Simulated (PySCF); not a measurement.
The scaffold formyl-X carries different groups X. All species are isolated molecules in the gas phase. One relaxed conformer stands for each flexible species; it need not be the lowest. Strings in code marks are SMILES.

Method: M06-2X/def2-TZVP // B3LYP-D3(BJ)/def2-TZVP run with PySCF. Delta-SCF ions had no search for a lower state. Excitations are Tamm–Dancoff values on a coarser integration grid. The basis has no diffuse functions, so Rydberg states are missing or too high.

| species | HOMO–LUMO gap (eV) | vertical ionisation energy (Delta-SCF) (eV) | LUMO (eV) | brightest of the four lowest singlets (TDA) (eV) | T1 excitation (TDA) (eV) |
|---|---|---|---|---|---|
| X = H (`C=O`) | 9.38 | 10.97 | -0.09 | ___ | 3.30 |
| X = dimethylamino (`CN(C)C=O` (C–N–C–O torsion 0°)) | 10.05 | 9.45 | – | 7.34 | ___ |
| X = acetyl (`CC(=O)C=O` (O–C–C–O torsion 180°)) | ___ | 10.22 | ___ | – | 2.30 |
| X = mercapto (`SC=O` (O–C–S–H torsion 0°)) | 9.31 | 10.74 | -0.01 | 7.43 | 3.99 |
| X = borono (`OB(C=O)O`) | ___ | ___ | -0.91 | – | 2.52 |
| X = isocyano | 9.26 | 12.10 | -1.53 | 7.75 | 3.89 |

Question: Some entries are withheld; supply them.

Answer: 
- X = H (`C=O`), brightest of the four lowest singlets (TDA) (eV): 8.79
- X = dimethylamino (`CN(C)C=O` (C–N–C–O torsion 0°)), T1 excitation (TDA) (eV): 5.15
- X = acetyl (`CC(=O)C=O` (O–C–C–O torsion 180°)), HOMO–LUMO gap (eV): 7.45
- X = acetyl (`CC(=O)C=O` (O–C–C–O torsion 180°)), LUMO (eV): -1.64
- X = borono (`OB(C=O)O`), HOMO–LUMO gap (eV): 8.16
- X = borono (`OB(C=O)O`), vertical ionisation energy (Delta-SCF) (eV): 10.28
